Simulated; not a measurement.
## H$_{2}$S ··· CO$_{2}$

The pair of H$_{2}$S (SMILES S, atoms 1–3) and CO$_{2}$ (SMILES O=C=O, atoms 4–6), both closed shells, in one local arrangement (a lower one may exist), relaxed at PBE0-D4/def2-TZVP:

```tsv
atom	x (Å)	y (Å)	z (Å)
S1	0.4414	-0.5543	-1.5437
H2	0.6661	0.7223	-1.8894
H3	-0.8534	-0.4822	-1.8869
O4	-0.9972	-0.6063	1.7734
C5	-0.0829	0.1025	1.7655
O6	0.8260	0.8181	1.7810
```

Program: an electronic-structure code. Basis: def2-TZVPPD, with def2-QZVPPD for the basis limit. Cores are frozen in the correlated methods. B3LYP uses VWN-RPA correlation. Extrapolation: Hartree–Fock as exp(−7.88 √X), correlation as X^−2.97. Interaction energies count from these two fragments, frozen as in the pair, with the counterpoise correction; negative means bound.

(1) What is the interaction energy by CCSD(T) at an estimated basis limit (MP2 extrapolated from triple and quadruple zeta, plus CCSD(T) − MP2 in triple zeta)? (Judge from chemistry; the value comes from the calculation.)

(2) Which atoms make the shortest contact between the fragments?

T1 diagnostic: at most 0.019.

## Answers

(1) The calculation gives: -1.65 kcal/mol. Hartree–Fock alone gives -0.12 kcal/mol at the basis limit. It counts from the two fragments frozen as in the pair.

The same quantity by other methods in triple zeta, and each one's difference from that estimate:
| method | E_int (kcal/mol) | difference |
| --- | --- | --- |
| PBE-D4 | -1.97 | -0.31 |
| revPBE-D4 | -1.73 | -0.07 |
| BLYP-D4 | -1.76 | -0.11 |
| r2SCAN-D4 | -1.77 | -0.12 |
| B97M-V | -1.71 | -0.06 |
| PBE0-D4 | -1.87 | -0.22 |
| B3LYP-D4 | -1.86 | -0.20 |
| HSE06-D4 | -1.86 | -0.21 |
| wB97X-V | -1.75 | -0.09 |
| wB97M-V | -1.76 | -0.10 |
| B2PLYP | -0.90 | 0.75 |
| HF | -0.11 | 1.54 |
| MP2 | -1.47 | 0.19 |
| CCSD | -1.15 | 0.51 |
| CCSD(T) | -1.37 | 0.29 |
Differences are method less estimate.

(2) S1 and C5, 3.41 Å apart.

Basis-set superposition shift (counterpoise-corrected less uncorrected): CCSD(T) 0.34; MP2 0.32; HF 0.06; PBE0-D4 0.05; wB97M-V 0.07 kcal/mol.

For scale, one of the runs: CCSD(T)/def2-TZVPPD, 202 basis functions, launched by `dft run in.yaml --threads 4 --pin off --events-out ev --progress --plain --max-ram 9574MiB`. Time: 27 s of wall clock on 4 CPU threads of an Intel Xeon Platinum 8488C; the host was shared. Peak host memory: 2.6 GiB.
